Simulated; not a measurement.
**AlHO (singlet): trial inputs and their diagnosis at scale of all distances = 0.895**

2 inputs are run for AlHO (singlet) as typed; the log has to tell whether the result can be used and what must change.

Method: the settings change from run to run; program: unnamed code, Gaussian basis.

27 further runs of the same task are left out: 18 for a known fault of the program, 5 that didn't finish, 4 set aside as unsound or not needed.

## 1. The geometry

The geometry derives from a PBE0/def2-TZVP stationary point (not a proven minimum). All distances are scaled together.

3 atoms, charge 0, spin multiplicity 1.

Atoms are counted from 1 here; the program's logs count them from 0.

Bond lengths: Al1–O2 1.499 Å, O2–H3 0.850 Å. Angles: Al1–O2–H3 180.0°.

## 2. Try 1

in.yaml

```yaml
crystal:
  periodic: [false, false, false]
  atoms:
    - {symbol: Al, position_ang: [0.000000, 0.000000, 1.282528]}
    - {symbol: O, position_ang: [0.000000, 0.000000, -0.216123]}
    - {symbol: H, position_ang: [0.000000, 0.000000, -1.066405]}
basis:
  gaussian: {orbitals: 6-31G}
magnetization: {spin_polarized: true, initial_magnetization: 0}
hamiltonian: {pseudopotentials: {relativity: none}}
correlation: {method: ccsdt_q, electrons: all}
scf: {lower_state_search: full}
frozen_core: true
```

On the command line:

```console
$ dft run in.yaml --threads 1 --pin off --events-out ev --progress --plain --max-ram 2393MiB
```

Standard output:

```text
Error: YAML parse error: error: line 13 column 1: unknown field `frozen_core`, expected one of crystal, accuracy, basis, kpoints, hamiltonian, magnetization, projection, total_charge, correlation, batch, efield, external_charges, scf, relax, neb, saddle, md, ramp, phonons, dielectric, real_time, elastic, magnetic_configurations, gw, evaluate, workflow, output, checkpoint, execution
  --> <input>:13:1
   |
11 | correlation: {method: ccsdt_q, electrons: all}
12 | scf: {lower_state_search: full}
13 | frozen_core: true
   | ^ unknown field `frozen_core`, expected one of crystal, accuracy, basis, kpoints, hamiltonian, magnetization, projection, total_charge, correlation, batch, efield, external_charges, scf, relax, neb, saddle, md, ramp, phonons, dielectric, real_time, elastic, magnetic_configurations, gw, evaluate, workflow, output, checkpoint, execution
```

Wall time 0.06 s (1 thread of AMD EPYC 7R43, shared host).

Diagnosis: The run was refused. The input holds a key that the program doesn't read here. Fix: remove it or spell it as the reference does.

## 3. Try 2

in.yaml

```yaml
crystal:
  periodic: [false, false, false]
  atoms:
    - {symbol: Al, position_ang: [0.000000, 0.000000, 1.282528]}
    - {symbol: O, position_ang: [0.000000, 0.000000, -0.216123]}
    - {symbol: H, position_ang: [0.000000, 0.000000, -1.066405]}
basis:
  gaussian: {orbitals: 6-31G}
hamiltonian: {xc: pbe0}
correlation: {active_space: {window: {electrons: 2, orbitals: 2}}}
```

Launched as before.

Standard output:

```text
Error: invalid value for `correlation.active_space`: it starts from restricted Hartree–Fock orbitals; set hamiltonian.xc: hf without magnetization.spin_polarized
```

It took 0.06 s on 1 thread of AMD EPYC 7R43, shared host.

Diagnosis: The run was refused. An active space is asked on a functional's orbitals. Cure: start from Hartree-Fock.

## 4. How the runs ended

| try | level | ended | cause | time |
| --- | --- | --- | --- | --- |
| 1 | CCSDT(Q) on UHF/6-31G | refused | the input holds a key that the program doesn't read here | 0.06 s |
| 2 | CASSCF(2,2)/6-31G | refused | an active space is asked on a functional's orbitals | 0.06 s |

2 refused.
